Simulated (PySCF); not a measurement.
A species of formula C5H7F has this rotational fingerprint, computed with PBE0-D3(BJ)/def2-SVP geometry optimisation, gas phase (PySCF 2.14.0):

| Property | Result |
| --- | --- |
| Rotational constants | A = 6859, B = 2195, C = 1764 MHz |
| Dipole components | \|μa\| = 1.05 D, \|μb\| = 0.06 D, \|μc\| = 0.20 D |
| Inertial defect | -17.39 u·Å² |
| κ | -0.83 |

Question: Which structure is it? (One computed conformer of each.)
A. `[CH:1]#[C:2][C@@H:3]([CH3:4])[CH2:5][F:6]` with C2–C3–C5–F6 176°
B. `C[C@@]12C[C@@H]1[C@H]2F`
C. `[CH2:1]=[CH:2][CH:3]([F:4])[CH:5]=[CH2:6]` with C1–C2–C3–F4 1°, C2–C3–C5–C6 121°
D. `C/C=C1\C[C@H]1F`
E. `[F:1][CH:2]=[C:3]1[CH2:4][CH2:5][CH2:6]1` with C2–C3–C4–C5 162°, C3–C4–C5–C6 11°, C4–C5–C6–C3 -11°, C2–C3–C6–C5 -162°
F. HC≡CCF(CH3)2 (`C#CC(C)(C)F`)

Answer: A. It is C#C[C@@H](C)CF, an asymmetric top, point group C1. The candidates at the same level (rigid rotor, commonest isotopes):

```csv
SMILES,A (MHz),B (MHz),C (MHz),μa (D),μb (D),μc (D),Δ (u·Å²),point group,rotor
FC=C1CCC1,9194,2309,1928,1.42,0.74,0.00,-11.77,C1,asymmetric top
C#C[C@@H](C)CF,6859,2195,1764,1.05,0.06,0.20,-17.39,C1,asymmetric top
C[C@@]12C[C@@H]1[C@H]2F,5399,3730,2551,1.45,0.11,0.14,-31.01,C1,asymmetric top
C#CC(C)(C)F,4849,2765,2695,0.21,0.00,1.82,-99.47,Cs,near-prolate asymmetric top
C=CC(F)C=C,6770,2479,2138,0.00,1.41,0.58,-42.15,Cs,asymmetric top
C/C=C1\C[C@H]1F,9017,1978,1767,1.55,0.81,0.70,-25.47,C1,near-prolate asymmetric top
```

`C/C=C1\C[C@H]1F` has A 31 % too high; `C=CC(F)C=C` has C 21 % too high; `C#CC(C)(C)F` has C 53 % too high; `FC=C1CCC1` has A 34 % too high; `C[C@@]12C[C@@H]1[C@H]2F` has B 70 % too high. No structure here is proved a minimum.

Cost: 6 timed runs behind this (PBE0-D3(BJ)/def2-SVP geometry optimisation; inputs of 13 atoms) took 17 to 49 s of wall time each (median 31 s), on one thread of various Arm Neoverse and Intel Xeon processors (where recorded). Some hosts were shared, so the times are rough.
